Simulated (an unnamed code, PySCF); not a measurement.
System: arsenic atom, As (charge 0, quartet).

Wanted: ionisation energy (to the triplet state of charge +1; each state is the SCF solution reached for its spin), in eV. Valence correlation only, unless marked. UHF or UKS for open shells. No spin-orbit coupling. The frozen core is the preceding noble-gas configuration, with the filled d and f shells of earlier blocks. Non-relativistic. CBS(X,Y): correlation extrapolated as X^-3; Hartree-Fock from the larger set. [CCSD(T)-MP2]/basis is that difference in the basis named.

Measured: 9.79 eV (NIST ASD by pymatgen's periodic table); it holds spin-orbit and relativistic effects, which these rows lack, and core correlation, which the frozen-core levels lack.

```
level                                                          program  ionisation energy (eV)  error against measurement
-------------------------------------------------------------  -------  ----------------------  -------------------------
HF/def2-TZVPPD                                                 unnamed                    9.45                      -0.34
HF/def2-QZVPPD                                                 unnamed                    9.44                      -0.35
r2SCAN/def2-TZVPD                                              unnamed                   10.12                       0.33
B3LYP/def2-TZVPD                                               unnamed                    9.86                       0.07
PBE0/def2-TZVPD                                                unnamed                    9.97                       0.18
M06-2X/def2-TZVPD                                                PySCF                    9.79                       0.00
MP2/aug-cc-pVDZ                                                unnamed                    9.85                       0.06
MP2/aug-cc-pVTZ                                                unnamed                    9.93                       0.14
MP2/aug-cc-pVQZ                                                unnamed                    9.96                       0.17
MP2/def2-QZVPPD                                                unnamed                    9.95                       0.16
RI-MP2/aug-cc-pVQZ                                             unnamed                    9.96                       0.17
SCS-MP2/def2-QZVPPD                                            unnamed                    9.80                       0.01
CCSD/aug-cc-pVDZ                                               unnamed                    9.80                       0.01
CCSD/def2-TZVPPD                                               unnamed                    9.88                       0.09
CCSD/CBS(aug-cc-pVTZ,aug-cc-pVQZ)                              unnamed                    9.93                       0.14
CCSD(T)/aug-cc-pVDZ                                            unnamed                    9.81                       0.02
CCSD(T)/def2-TZVPPD                                            unnamed                    9.92                       0.13
RI-MP2/CBS(def2-TZVPPD,def2-QZVPPD)+[CCSD(T)-MP2]/def2-TZVPPD  unnamed                    9.98                       0.19
RI-MP2/CBS(aug-cc-pVTZ,aug-cc-pVQZ)+[CCSD(T)-MP2]/aug-cc-pVQZ  unnamed                    9.97                       0.18
CCSD(T)/CBS(def2-TZVPPD,def2-QZVPPD)                           unnamed                    9.98                       0.19
CCSD(T)/CBS(aug-cc-pVTZ,aug-cc-pVQZ)                           unnamed                    9.97                       0.18
```

The unnamed code is a first-principles code.
